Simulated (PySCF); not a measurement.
# BH4O− (SMILES [BH3-]O): PBE/STO-6G

Aim: the vertical ionisation energy of BH4O− at PBE/STO-6G, from 2 runs. The job is set up through a Python script.

The results are computed with PySCF 2.14.0.

6 further runs of the same task are left out: 6 set aside as unsound or not needed.

## 1. Starting point

BH4O− has 6 atoms, charge -1, and is taken as a singlet. SMILES: `[BH3-]O`. The shape is that of a GFN2-xTB optimisation.

Bond lengths: B1–O2 1.506 Å, B1–H3 1.247 Å, B1–H4 1.218 Å, B1–H5 1.247 Å, O2–H6 0.957 Å. Angles: B1–O2–H6 105.4°, O2–B1–H3 110.8°, O2–B1–H4 108.0°, O2–B1–H5 110.8°, H3–B1–H4 109.7°, H3–B1–H5 107.7°, H4–B1–H5 109.8°.

## 2. A single-point energy at PBE/STO-6G

The input, calc.py:

```python
# [BH3-]O
from pyscf import gto, dft

system = gto.M(
    atom=[
    ('B', (-0.074670, -0.173680, -0.316420)),
    ('O', (-0.013550, 1.016190, 0.603980)),
    ('H', (1.062740, -0.650510, -0.499740)),
    ('H', (-0.542300, 0.195170, -1.379270)),
    ('H', (-0.789000, -1.072510, 0.169030)),
    ('H', (0.356770, 0.685330, 1.422430)),
],
    basis='sto-6g',
    verbose=3,
    charge=-1,
    max_memory=1860,
)

calc0 = dft.RKS(system)
calc0.xc = 'pbe'
calc0.conv_tol = 1e-10
calc0.grids.level = 5
calc0.kernel()
if not calc0.converged:
    calc0 = calc0.newton().run(calc0.mo_coeff, calc0.mo_occ)

e_final = calc0.e_tot
print('Final energy', e_final)
```

Started as:

```
OMP_NUM_THREADS=1 python calc.py
```

What it wrote:

```text
converged SCF energy = -101.853657907484
Final energy -101.85365790748445
```

Run time: 2.3 s. Hardware: 1 thread of Arm Neoverse V2, shared host; peak memory 0.18 GiB.

## 3. Doublet neutral BH4O, same level

The input, run.py:

```python
from pyscf import gto, dft

molecule = gto.Mole()
molecule.atom = [
    ('B', (-0.074670, -0.173680, -0.316420)),
    ('O', (-0.013550, 1.016190, 0.603980)),
    ('H', (1.062740, -0.650510, -0.499740)),
    ('H', (-0.542300, 0.195170, -1.379270)),
    ('H', (-0.789000, -1.072510, 0.169030)),
    ('H', (0.356770, 0.685330, 1.422430)),
]
molecule.spin = 1
molecule.max_memory = 1860
molecule.verbose = 4
molecule.basis = 'sto-6g'
molecule.build()

mf = dft.UKS(molecule)
mf.xc = 'pbe'
mf.conv_tol = 1e-10
mf.grids.level = 5
mf.kernel()
if not mf.converged:
    mf = mf.newton().run(mf.mo_coeff, mf.mo_occ)

e_final = mf.e_tot
print('Final energy', e_final)
```

Started as:

```
OMP_NUM_THREADS=1 python run.py
```

What it wrote:

```text
PySCF version 2.14.0

[INPUT] num. atoms = 6
[INPUT] num. electrons = 17
[INPUT] charge = 0
[INPUT] spin (= nelec alpha-beta = 2S) = 1
[INPUT] symmetry False subgroup None
[INPUT] Mole.unit = angstrom
[INPUT] Symbol           X                Y                Z      unit          X                Y                Z       unit  Magmom
[INPUT]  1 B     -0.074670000000  -0.173680000000  -0.316420000000 AA   -0.141105849721  -0.328207633314  -0.597947140335 Bohr   0.0
[INPUT]  2 O     -0.013550000000   1.016190000000   0.603980000000 AA   -0.025605788988   1.920320790522   1.141356784715 Bohr   0.0
[INPUT]  3 H      1.062740000000  -0.650510000000  -0.499740000000 AA    2.008287541620  -1.229285741291  -0.944371733490 Bohr   0.0
[INPUT]  4 H     -0.542300000000   0.195170000000  -1.379270000000 AA   -1.024798477352   0.368817847731  -2.606442551829 Bohr   0.0
[INPUT]  5 H     -0.789000000000  -1.072510000000   0.169030000000 AA   -1.490993912282  -2.026750165857   0.319420406835 Bohr   0.0
[INPUT]  6 H      0.356770000000   0.685330000000   1.422430000000 AA    0.674197589461   1.295086004948   2.688003131365 Bohr   0.0

nuclear repulsion = 33.2722521460051
number of shells = 10
number of NR pGTOs = 84
number of NR cGTOs = 14
basis = sto-6g
ecp = {}

[... 78 lines left out ...]
converged SCF energy = -101.89520739773  <S^2> = 0.75190886  2S+1 = 2.001908
Final energy -101.89520739773029
```

It took 3.6 s on 1 thread of Arm Neoverse V2, shared host; peak memory 0.18 GiB.

## 4. Summary of results

Level: PBE/STO-6G.

```
                                                            quantity          value
                                         singlet BH4O−: total energy  -101.85366 Eh
                                          singlet BH4O−: HOMO energy        6.77 eV
                                          singlet BH4O−: LUMO energy       16.46 eV
singlet BH4O−: HOMO–LUMO gap (to an unbound level, set by the basis)        9.69 eV
                                  doublet neutral BH4O: total energy  -101.89521 Eh
                                 doublet neutral BH4O: dipole moment         2.78 D
            doublet neutral BH4O: HOMO energy (highest over α and β)       -5.06 eV
             doublet neutral BH4O: LUMO energy (lowest over α and β)       -4.04 eV
                                          doublet neutral BH4O: ⟨S²⟩          0.752
                 vertical detachment energy (to the doublet neutral)      -1.131 eV
```

**Reading.** The species is unbound against losing an electron at this level, by 1.13 eV (−26 kcal/mol); missing correlation or diffuse functions can give that sign where the real anion is bound. In a minimal basis such a difference can be off by several eV, whatever the method. The HOMO (singlet BH4O−) lies at positive energy, 6.77 eV, as semi-local functionals often give for anions; only total energies tell whether the electron is bound.
